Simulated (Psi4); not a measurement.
**UDSD-PBEP86/def2-SVPD (density fitting for correlation) run of C2H5B (SMILES B[C]C)**

What is the vertical triplet–singlet gap of C2H5B at UDSD-PBEP86/def2-SVPD (density fitting for correlation)? 

The calculation is run with Psi4 1.11.

1 further run of the same task is left out (set aside as unsound or not needed).

## (1) Starting point

The species is C2H5B (8 atoms), meant as a triplet with charge 0. SMILES: `B[C]C`. The coordinates come from a GFN2-xTB relaxation.

Bond lengths: B1–C2 1.465 Å, C2–C3 1.439 Å, B1–H4 1.176 Å, B1–H5 1.183 Å, C3–H6 1.100 Å, C3–H7 1.096 Å, C3–H8 1.096 Å. Angles: B1–C2–C3 151.7°, C2–B1–H4 121.6°, C2–B1–H5 120.4°, C2–C3–H6 113.0°, C2–C3–H7 109.6°, C2–C3–H8 111.2°, H4–B1–H5 118.0°, H6–C3–H7 107.7°, H6–C3–H8 108.2°, H7–C3–H8 106.8°.

## (2) The energy at UDSD-PBEP86/def2-SVPD (density fitting for correlation)

The input, c2h5b.py:

```python
import psi4

psi4.set_memory('1600 MB')
psi4.set_num_threads(1)
psi4.core.set_output_file('run.log', False)

geom = psi4.geometry("""
0 3
B     -0.914510     0.882590    -0.947350
C     -0.207300    -0.217660    -0.286340
C      0.690410    -0.725130     0.716830
H     -1.627420     0.694220    -1.863460
H     -0.781470     1.994140    -0.565440
H      0.887250    -0.003600     1.522990
H      1.651170    -0.979070     0.255000
H      0.301870    -1.645470     1.167750
symmetry c1
no_reorient
no_com
""")

options = {'reference': 'uks', 'puream': True, 'e_convergence': 1e-09, 'd_convergence': 1e-08, 'scf_type': 'pk', 'dft_radial_points': 99, 'dft_spherical_points': 590, 'num_frozen_docc': 3, 'maxiter': 200}
psi4.set_options(options)

e_tot = psi4.energy("dsd-pbep86/def2-SVPD")
print(f'total energy {e_tot:.8f} hartree = {e_tot * 27.211386:.5f} eV')
for k, v in sorted(psi4.core.scalar_variables().items()):
    print(f'{k:45s} {v:18.10f}')
```

Command:

```console
$ python c2h5b.py
```

run.log:

```text
[...]
  Running in c1 symmetry.
[...]
  Nuclear repulsion =   56.276453619193667
[...]
  Multiplicity = 3
[...]
  Nalpha       = 12
  Nbeta        = 10
[...]
    Number of basis functions: 100
[...]
   @UKS iter   1:  -103.33440074145510   -7.67354e-01   3.41491e-03 DIIS/ADIIS
[...]
   @UKS iter  13:  -103.43486625877212   -1.34861e-11   6.63669e-09 DIIS
[...]
   @S^2 Observed:                2.013565997E+00
[...]
    Orbital Energies [Eh]
    ---------------------
    Alpha Occupied:
       1A    -10.892487     2A    -10.879620     3A     -7.292684
       4A     -0.964750     5A     -0.779138     6A     -0.604651
       7A     -0.557779     8A     -0.553577     9A     -0.496854
      10A     -0.456536    11A     -0.345955    12A     -0.311960
    Alpha Virtual:
      13A      0.058565    14A      0.073696    15A      0.093365
      16A      0.125904    17A      0.150718    18A      0.157117
      19A      0.169808    20A      0.171068    21A      0.185278
      22A      0.205147    23A      0.219670    24A      0.231919
      25A      0.242350    26A      0.257836    27A      0.289923
[...]
  @UKS Final Energy:  -103.43486625877212
   => Energetics <=
    Nuclear Repulsion Energy =             56.2764536191936671
    One-Electron Energy =                -248.6960995003176436
    Two-Electron Energy =                  93.7475212842368109
    DFT Exchange-Correlation Energy =      -4.7627416618849407
    Empirical Dispersion Energy =           0.0000000000000000
    VV10 Nonlocal Energy =                  0.0000000000000000
    Total Energy =                       -103.4348662587721179
[...]
 Multipole Moments:
 ------------------------------------------------------------------------------------
     Multipole            Electronic (a.u.)      Nuclear  (a.u.)        Total (a.u.)
 ------------------------------------------------------------------------------------
 L = 1.  Multiply by 2.5417464519 to convert [e a0] to [Debye]
 Dipole X            :          2.7672524           -2.3479658            0.4192866
 Dipole Y            :          1.9189456           -2.2366232           -0.3176776
 Dipole Z            :          3.5239855           -3.0934250            0.4305606
 Magnitude           :                                                    0.6797813
[...]
```

The script printed:

```text
total energy -103.60974675 hartree = -2819.36481 eV
CURRENT ENERGY                                   -103.6097467506
CURRENT REFERENCE ENERGY                         -103.4348662588
DD SOLVATION ENERGY                                 0.0000000000
DFT FUNCTIONAL TOTAL ENERGY                      -103.4348662588
DFT TOTAL ENERGY                                 -103.6097467506
DFT VV10 ENERGY                                     0.0000000000
DFT XC ENERGY                                      -4.7627416619
DOUBLE-HYBRID CORRECTION ENERGY                    -0.1748804918
DSD-PBEP86 DOUBLE-HYBRID CORRECTION ENERGY         -0.1748804918
DSD-PBEP86 TOTAL ENERGY                          -103.6097467506
GRID ELECTRONS ALPHA                               12.0000003278
GRID ELECTRONS BETA                                10.0000002280
GRID ELECTRONS TOTAL                               22.0000005559
NUCLEAR REPULSION ENERGY                           56.2764536192
ONE-ELECTRON ENERGY                              -248.6960995003
PCM POLARIZATION ENERGY                             0.0000000000
PE ENERGY                                           0.0000000000
SCF ITERATION ENERGY                             -103.4348662588
SCF ITERATIONS                                     13.0000000000
SCF TOTAL ENERGY                                 -103.4348662588
TWO-ELECTRON ENERGY                                93.7475212842
XC GRID RADIAL POINTS                              99.0000000000
XC GRID SPHERICAL POINTS                          590.0000000000
XC GRID TOTAL POINTS                           447876.0000000000
```

It took 50 s on 1 thread of Intel Xeon Platinum 8259CL at 2.50GHz (Skylake/Cascade Lake), shared host; peak memory 0.73 GiB.

## (3) The singlet

The input, calc.in:

```
memory 1600 MB

molecule mol {
  0 1
  B     -0.914510     0.882590    -0.947350
  C     -0.207300    -0.217660    -0.286340
  C      0.690410    -0.725130     0.716830
  H     -1.627420     0.694220    -1.863460
  H     -0.781470     1.994140    -0.565440
  H      0.887250    -0.003600     1.522990
  H      1.651170    -0.979070     0.255000
  H      0.301870    -1.645470     1.167750
  symmetry c1
  no_reorient
  no_com
}

set {
  basis                def2-SVPD
  puream               true
  e_convergence        1e-09
  d_convergence        1e-08
  scf_type             pk
  dft_radial_points    99
  dft_spherical_points 590
  num_frozen_docc      3
}

result = energy("dsd-pbep86")
```

Command:

```console
$ psi4 -n 1 calc.in calc.out
```

calc.out:

```text
[...]
  Running in c1 symmetry.
[...]
  Nuclear repulsion =   56.276453619193667
[...]
  Multiplicity = 1
[...]
  Nalpha       = 11
  Nbeta        = 11
[...]
    Number of basis functions: 100
[...]
   @RKS iter   1:  -103.31089856743024   -7.43852e-01   3.59304e-03 DIIS/ADIIS
[...]
   @RKS iter  14:  -103.41136908430103   -1.81899e-11   5.07293e-09 DIIS
[...]
    Orbital Energies [Eh]
    ---------------------
    Doubly Occupied:
       1A    -10.921436     2A    -10.898359     3A     -7.269412
       4A     -0.956669     5A     -0.744222     6A     -0.596923
       7A     -0.551989     8A     -0.550676     9A     -0.481211
      10A     -0.431381    11A     -0.294840
[...]
  @RKS Final Energy:  -103.41136908430103
   => Energetics <=
    Nuclear Repulsion Energy =             56.2764536191936671
    One-Electron Energy =                -248.5858155735489277
    Two-Electron Energy =                  93.6405458952493888
    DFT Exchange-Correlation Energy =      -4.7425530251951535
    Empirical Dispersion Energy =           0.0000000000000000
    VV10 Nonlocal Energy =                  0.0000000000000000
    Total Energy =                       -103.4113690843010289
[...]
 Multipole Moments:
 ------------------------------------------------------------------------------------
     Multipole            Electronic (a.u.)      Nuclear  (a.u.)        Total (a.u.)
 ------------------------------------------------------------------------------------
 L = 1.  Multiply by 2.5417464519 to convert [e a0] to [Debye]
 Dipole X            :          2.8959161           -2.3479658            0.5479502
 Dipole Y            :          1.6940769           -2.2366232           -0.5425462
 Dipole Z            :          3.7102893           -3.0934250            0.6168644
 Magnitude           :                                                    0.9874854
[...]
```

Run time: 41 s. Hardware: 1 thread of Intel Xeon Platinum 8259CL at 2.50GHz (Skylake/Cascade Lake), shared host; peak memory 0.73 GiB.

## (4) Outcome

At UDSD-PBEP86/def2-SVPD (density fitting for correlation), 3 core orbitals frozen:

```
                                                         quantity          value
                                            triplet: total energy  -103.60975 Eh
triplet: HOMO energy (SCF part's orbitals) (highest over α and β)       -8.49 eV
 triplet: LUMO energy (SCF part's orbitals) (lowest over α and β)       -0.54 eV
                                                    triplet: ⟨S²⟩          2.014
                                            singlet: total energy  -103.60635 Eh
                       singlet: HOMO energy (SCF part's orbitals)       -8.02 eV
                       singlet: LUMO energy (SCF part's orbitals)       -0.63 eV
                     singlet: HOMO–LUMO gap (SCF part's orbitals)        7.40 eV
                 vertical energy of the singlet above the triplet       0.093 eV
```

What this shows: At this shape the singlet lies 0.09 eV (2.1 kcal/mol) above the triplet.
